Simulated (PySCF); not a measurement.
A species of formula C2H2ClF has this rotational fingerprint, computed with PBE0-D3(BJ)/def2-SVP geometry optimisation, gas phase in PySCF 2.14.0:

```
Rotational constants : A = 16709, B = 3708, C = 3035 MHz
Dipole components    : |μa| = 0.70 D, |μb| = 1.94 D, |μc| = 0.00 D
Inertial defect      : 0.00 u·Å²
κ                    : -0.90
```

Task: Which structure is it? (One computed conformer of each.)
A. 1-chloro-1-fluoroethylene (`C=C(F)Cl`)
B. trans-1-chloro-2-fluoroethylene (`F/C=C/Cl`)
C. cis-1-chloro-2-fluoroethylene (`F/C=C\Cl`)

Result: C. It is F/C=C\Cl, a near-prolate asymmetric top, point group Cs. The candidates at the same level (rigid rotor, commonest isotopes):

| SMILES | A (MHz) | B (MHz) | C (MHz) | μa (D) | μb (D) | μc (D) | Δ (u·Å²) | point group | rotor |
| --- | --- | --- | --- | --- | --- | --- | --- | --- | --- |
| F/C=C/Cl | 54624 | 2469 | 2362 | 0.08 | 0.17 | 0.00 | 0.00 | Cs | near-prolate asymmetric top |
| C=C(F)Cl | 10715 | 5107 | 3459 | 0.42 | 1.07 | 0.00 | 0.00 | Cs | asymmetric top |
| F/C=C\Cl | 16709 | 3708 | 3035 | 0.70 | 1.94 | 0.00 | 0.00 | Cs | near-prolate asymmetric top |

`F/C=C/Cl` has A 227 % too high; `C=C(F)Cl` has B 38 % too high. In the right answer the mirror of this Cs structure is the ab plane, so μc vanishes by symmetry. No structure here is proved a minimum.

Cost: 3 timed runs behind this (PBE0-D3(BJ)/def2-SVP geometry optimisation; inputs of 6 atoms) took 8.1 to 17 s of wall time each, on one thread of Arm Neoverse V1 (where recorded). Some hosts were shared with other jobs, which can slow a run.
